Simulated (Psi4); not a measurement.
# C2H7P (dimethylphosphine) at CCSD(T)/6-311+G(d,p)

Aim: the energy change on altering one bond length of C2H7P (dimethylphosphine) at CCSD(T)/6-311+G**, from 2 runs. 

The results are computed with Psi4 1.11.

### Step 1. The structure to begin with

C2H7P: 10 atoms, total charge 0, spin state singlet. As SMILES, `CPC`. The coordinates come from a PBE0-D4/def2-TZVP relaxation.

Bond lengths: C1–P2 1.844 Å, P2–C3 1.844 Å, C1–H4 1.092 Å, C1–H5 1.092 Å, C1–H6 1.092 Å, P2–H7 1.422 Å, C3–H8 1.092 Å, C3–H9 1.092 Å, C3–H10 1.092 Å. Some angles: C1–P2–C3 100.2°, C1–P2–H7 97.1°, C3–P2–H7 97.1°, P2–C1–H4 113.1°, P2–C1–H5 109.3°, P2–C1–H6 108.8°, P2–C3–H8 108.8°, P2–C3–H9 109.3°, P2–C3–H10 113.1°, H4–C1–H5 109.1°.

### Step 2. A single-point energy at CCSD(T)/6-311+G(d,p)

The input, c2h7p.xyz:

```xyz
10
C2H7P
C     -0.939890     0.562750    -0.912230
P      0.641740     0.851990    -0.010090
C      0.649850    -0.610720     1.112180
H     -1.045210    -0.461770    -1.274720
H     -1.003490     1.248870    -1.759000
H     -1.773550     0.787080    -0.243020
H      1.509100     0.316840    -1.001430
H     -0.090800    -0.454900     1.899770
H      1.627440    -0.693200     1.591080
H      0.424820    -1.546950     0.597430
```

The input, run_ase.py:

```python
import numpy as np
from ase.calculators.psi4 import Psi4
from ase.io import read

mol = read('c2h7p.xyz')
calc = Psi4(atoms=mol, method='ccsd(t)', basis='6-311+G**', memory='1600MB', num_threads=1, charge=0, multiplicity=1, label='calc', reference='rhf')
calc.psi4.set_options({'puream': True, 'e_convergence': 1e-09, 'd_convergence': 1e-08, 'scf_type': 'pk', 'num_frozen_docc': 7})
mol.calc = calc

print(f'energy: {mol.get_potential_energy():.6f} eV')
```

The run is started by

```bash
$ python run_ase.py
```

calc.dat:

```text
[...]
  Running in c1 symmetry.
[...]
  Nuclear repulsion =  113.554273228742375
[...]
  Multiplicity = 1
[...]
  Nalpha       = 17
  Nbeta        = 17
[...]
    Number of basis functions: 116
[...]
   @RHF iter   1:  -420.44538998367636   -4.67765e-01   4.06778e-03 ADIIS/DIIS
[...]
   @RHF iter  10:  -420.57338581057206   -3.46176e-11   7.29911e-09 DIIS
[...]
    Orbital Energies [Eh]
    ---------------------
    Doubly Occupied:
       1A    -79.931789     2A    -11.224001     3A    -11.223992
       4A     -7.474483     5A     -5.368836     6A     -5.368756
       7A     -5.367425     8A     -1.004684     9A     -0.937920
      10A     -0.751822    11A     -0.593816    12A     -0.585587
      13A     -0.557520    14A     -0.553646    15A     -0.473160
      16A     -0.464057    17A     -0.343263
[...]
  @RHF Final Energy:  -420.57338581057206
   => Energetics <=
    Nuclear Repulsion Energy =            113.5542732287423746
    One-Electron Energy =                -803.8058056690547346
    Two-Electron Energy =                 269.6781466297402403
    Total Energy =                       -420.5733858105720628
[...]
 Multipole Moments:
 ------------------------------------------------------------------------------------
     Multipole            Electronic (a.u.)      Nuclear  (a.u.)        Total (a.u.)
 ------------------------------------------------------------------------------------
 L = 1.  Multiply by 2.5417464519 to convert [e a0] to [Debye]
 Dipole X            :          2.1457630           -2.3793677           -0.2336048
 Dipole Y            :          3.3424223           -3.8119923           -0.4695699
 Dipole Z            :          0.2524123           -0.3411502           -0.0887378
 Magnitude           :                                                    0.5319225
[...]
      * MP2 total energy                      = -421.012380877418423
[...]
      * CCSD total energy                     = -421.061904231524750
[...]
      * CCSD(T) total energy                  = -421.077322505671475
```

Standard output:

```text
energy: -11458.097569 eV
```

Run time: 76 s. Hardware: 1 thread of Intel Xeon Platinum 8375C at 2.90GHz (Ice Lake), shared host; peak memory 1.6 GiB.

### Step 3. The distorted shape

The input, job.json:

```json
{
  "schema_name": "qcschema_input",
  "schema_version": 1,
  "molecule": {
    "schema_name": "qcschema_molecule",
    "schema_version": 2,
    "symbols": ["C", "P", "C", "H", "H", "H", "H", "H", "H", "H"],
    "geometry": [0.11433788, 0.55473477, -3.24141699, 3.10318541, 1.10131916, -1.53661946, 3.11851109, -1.66280214, 0.58416348, -0.08468808, -1.38132744, -3.92642381, -0.0058487, 1.85131366, -4.84158038, -3.35152377, 1.48736564, -0.45924124, 4.74225826, 0.09003222, -3.40998056, 1.71888543, -1.36834502, 2.07249288, 4.96588845, -1.81866675, 1.48915332, 2.69326602, -3.43202043, -0.38857304],
    "molecular_charge": 0,
    "molecular_multiplicity": 1,
    "fix_symmetry": "c1",
    "fix_com": true,
    "fix_orientation": true
  },
  "driver": "energy",
  "model": {
    "method": "ccsd(t)",
    "basis": "6-311+G**"
  },
  "keywords": {
    "puream": true,
    "e_convergence": 1e-09,
    "d_convergence": 1e-08,
    "scf_type": "pk",
    "num_frozen_docc": 7
  }
}
```

The run is started by

```bash
$ psi4 --qcschema job.json -n 1 --memory 1600MB
```

stdout:

```text
[...]
  Running in c1 symmetry.
[...]
  Nuclear repulsion =  110.443004369264742
[...]
  Multiplicity = 1
[...]
  Nalpha       = 17
  Nbeta        = 17
[...]
    Number of basis functions: 116
[...]
   @RHF iter   1:  -420.14177196075548   -5.57164e-01   4.55301e-03 ADIIS/DIIS
[...]
   @RHF iter  13:  -420.37057744029715   -5.96856e-12   3.83414e-09 DIIS
[...]
    Orbital Energies [Eh]
    ---------------------
    Doubly Occupied:
       1A    -79.956406     2A    -11.322779     3A    -11.234339
       4A     -7.498660     5A     -5.392877     6A     -5.392723
       7A     -5.391438     8A     -1.015315     9A     -0.941617
      10A     -0.765441    11A     -0.619210    12A     -0.594734
      13A     -0.577414    14A     -0.519538    15A     -0.488226
      16A     -0.367581    17A     -0.332535
[...]
  @RHF Final Energy:  -420.37057744029715
   => Energetics <=
    Nuclear Repulsion Energy =            110.4430043692647416
    One-Electron Energy =                -796.8054945453908431
    Two-Electron Energy =                 265.9919127358289757
    Total Energy =                       -420.3705774402971542
[...]
 Multipole Moments:
 ------------------------------------------------------------------------------------
     Multipole            Electronic (a.u.)      Nuclear  (a.u.)        Total (a.u.)
 ------------------------------------------------------------------------------------
 L = 1.  Multiply by 2.5417464519 to convert [e a0] to [Debye]
 Dipole X            :        -75.9495426           76.6231126            0.6735700
 Dipole Y            :         -5.9710941            5.2997351           -0.6713590
 Dipole Z            :         47.9372250          -48.4569658           -0.5197407
 Magnitude           :                                                    1.0837666
[...]
      * MP2 total energy                      = -420.828066300082071
[...]
      * CCSD total energy                     = -420.897342292404971
[...]
      * CCSD(T) total energy                  = -420.923117351395149
[...]
```

The result, in JSON:

```text
{
 "driver": "energy",
 "model": {
  "method": "ccsd(t)",
  "basis": "6-311+G**"
 },
 "success": true,
 "return_result": -420.92311735139515,
 "properties": {
  "calcinfo_nbasis": 116,
  "calcinfo_nmo": 116,
  "calcinfo_nalpha": 17,
  "calcinfo_nbeta": 17,
  "calcinfo_natom": 10,
  "nuclear_repulsion_energy": 110.44300436926474,
  "return_energy": -420.92311735139515,
  "scf_one_electron_energy": -796.8054945453908,
  "scf_two_electron_energy": 265.991912735829,
  "scf_dipole_moment": [0.6735699953577665, -0.6713590398037717, -0.5197407421712157],
  "scf_total_energy": -420.37057744029715,
  "scf_iterations": 13,
  "mp2_same_spin_correlation_energy": -0.09280477892697087,
  "mp2_opposite_spin_correlation_energy": -0.3646840808545467,
  "mp2_singles_energy": -1.4440424551324626e-26,
  "mp2_doubles_energy": -0.45748885978151754,
  "mp2_correlation_energy": -0.45748885978151754,
  "mp2_total_energy": -420.82806630008207,
  "ccsd_same_spin_correlation_energy": -0.08587399931572737,
  "ccsd_opposite_spin_correlation_energy": -0.4408908527886706,
  "ccsd_singles_energy": 0.0,
  "ccsd_doubles_energy": -0.5267648521043979,
  "ccsd_correlation_energy": -0.5267648521043977,
  "ccsd_total_energy": -420.89734229240497,
  "ccsd_iterations": 21,
  "ccsd_prt_pr_correlation_energy": -0.5525399110945755,
  "ccsd_prt_pr_total_energy": -420.92311735139515
 }
}
```

Wall time 79 s (1 thread of Intel Xeon Platinum 8375C at 2.90GHz (Ice Lake), shared host); peak memory 1.6 GiB.

### Step 4. Outcome

Level: CCSD(T)/6-311+G**, 7 core orbitals frozen.

```
                                                         quantity          value
                                        first shape: total energy  -421.07732 Eh
                 first shape: HOMO energy (Hartree–Fock orbitals)       -9.34 eV
                 first shape: LUMO energy (Hartree–Fock orbitals)        1.61 eV
               first shape: HOMO–LUMO gap (Hartree–Fock orbitals)       10.95 eV
         first shape: correlation energy (7 core orbitals frozen)     -503.9 mEh
                                      first shape: (T) correction     -15.42 mEh
                                       first shape: T1 diagnostic          0.009
                                    distorted shape: total energy  -420.92312 Eh
             distorted shape: HOMO energy (Hartree–Fock orbitals)       -9.05 eV
             distorted shape: LUMO energy (Hartree–Fock orbitals)       -0.02 eV
           distorted shape: HOMO–LUMO gap (Hartree–Fock orbitals)        9.03 eV
     distorted shape: correlation energy (7 core orbitals frozen)     -552.5 mEh
                                  distorted shape: (T) correction     -25.78 mEh
                                   distorted shape: T1 diagnostic          0.032
energy change with the C1–H6 bond stretched from 1.092 to 2.403 Å       4.196 eV
```

What this shows: One bond (distorted shape) is far stretched, which a spin-restricted single reference describes badly; perturbation theory on it can break down and give far too much correlation. With the C1–H6 bond stretched from 1.092 to 2.403 Å the energy rises by 4.20 eV (405 kJ/mol). The first shape isn't relaxed at this level, so the change isn't measured from a minimum. A restricted reference can't describe the breaking bond well at this length. The triples (first shape) make up 3.1 % of the correlation energy. The T1 diagnostic (distorted shape) of 0.032 is above the customary mark for such species, so a single reference may not serve. The triples (distorted shape) make up 4.7 % of the correlation energy.
